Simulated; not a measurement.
**CH4BCl: rigid scan of one bond length in Python**

A script is to give a rigid scan of one bond length; the system is CH4BCl.

Computed with an electronic-structure code through its Python package. Level of theory: Hartree-Fock/def2-SVP.

**1. The structure**

Bond lengths: B1–C2 1.538 Å, C2–Cl3 1.768 Å, B1–H4 1.126 Å, B1–H5 1.237 Å, C2–H6 1.099 Å, C2–H7 1.101 Å. Angles: B1–C2–Cl3 110.4°, B1–C2–H6 107.9°, B1–C2–H7 111.5°, Cl3–C2–H6 109.3°, Cl3–C2–H7 108.6°, H6–C2–H7 109.2°, C2–B1–H4 122.2°, C2–B1–H5 121.4°, H4–B1–H5 116.4°.

No structure file is read: the coordinates are typed or built in the script.

**2. The code**

run_scan.py

```python
"""Stretching a bond of CH4BCl, the rest held rigid."""

import dft as az
from ase import Atoms
import numpy as np

BASIS_SET = "def2-SVP"
FUNCTIONAL = "HF"


def main() -> None:
    atoms = Atoms(["B", "C", "Cl", "H", "H", "H", "H"], positions=[
        [-0.6575, -0.054, -0.6114],
        [0.4462, -0.1487, 0.4559],
        [1.2802, 1.4022, 0.6174],
        [-1.3137, -0.9302, -0.8757],
        [-0.8935, 1.007, -1.2015],
        [1.1643, -0.9145, 0.1319],
        [0.0353, -0.4297, 1.4376],
    ])
    geometry = az.Crystal.molecule_from_ase(atoms)

    symbols = [site.symbol for site in geometry.cartesian_sites]
    start = np.array([site.position_ang for site in geometry.cartesian_sites])
    axis = (start[5] - start[1]) / np.linalg.norm(start[5] - start[1])
    moving = [5]
    lengths, energies = [0.93, 1.01, 1.1, 1.21, 1.37, 1.65, 1.98, 2.42], []
    for length in lengths:
        xyz = start.copy()
        xyz[moving] += (length - np.linalg.norm(start[5] - start[1])) * axis
        point = az.Crystal.molecule()
        for symbol, xyz in zip(symbols, xyz):
            point = point.atom(symbol, xyz.tolist())
        calculation = (
            point.calculation()
            .basis(gaussian=BASIS_SET)
            .functional(FUNCTIONAL)
            .spin("collinear")  # two spin channels
        )
        report = calculation.run().report
        energies.append(report["free_energy_ev"])
        print(f"r = {length:6.3f} A  E = {energies[-1]:.5f} eV  <S^2> = {abs(report['mean_field']['state']['spin_squared']):.3f}")

    print("energy above the lowest point (eV):", [round(e - min(energies), 3) for e in energies])


if __name__ == "__main__":
    main()
```

**3. Launch**

Command:

```console
> python run_scan.py
```

The program printed:

```text
r =  0.930 A  E = -14262.34817 eV  <S^2> = 0.000
r =  1.010 A  E = -14262.85901 eV  <S^2> = 0.000
r =  1.100 A  E = -14262.99982 eV  <S^2> = 0.000
r =  1.210 A  E = -14262.79979 eV  <S^2> = 0.000
r =  1.370 A  E = -14262.14617 eV  <S^2> = 0.000
r =  1.650 A  E = -14260.71461 eV  <S^2> = 0.049
r =  1.980 A  E = -14259.79929 eV  <S^2> = 0.666
r =  2.420 A  E = -14259.49687 eV  <S^2> = 0.919
energy above the lowest point (eV): [0.652, 0.141, 0.0, 0.2, 0.854, 2.285, 3.201, 3.503]
```

It took 4.6 s on 1 thread of Arm Neoverse V2, shared host; peak memory 0.19 GiB.

Lines on the test bed's own set-up are left out of the output.

**4. The engine's runs**

One row for each of the 8 runs:

```tsv
run	distance (Å)	energy from run 3 (eV)	<S²>	SCF cycles	CPU time (s)
1	0.93	0.6517	0.00	10	0.34
2	1.01	0.1408	0.00	10	0.34
3	1.10	0.0000	0.00	10	0.34
4	1.21	0.2000	0.00	10	0.34
5	1.37	0.8536	0.00	10	0.35
6	1.65	2.2852	0.05	63	0.94
7	1.98	3.2005	0.67	37	0.74
8	2.42	3.5030	0.92	35	0.72
```

**5. Outcome**

```
                  quantity     value
             runs compared         8
           range of energy  3.503 eV
lowest point, distance (Å)      1.10
```

In words: The curve has its lowest point inside the range, at 1.10. The ends stand 0.652 and 3.5 eV above it. Reading the output:
- The rest of the molecule is held rigid at a force-field or estimated start geometry, and the basis set is modest; single-reference methods fail as a bond breaks.
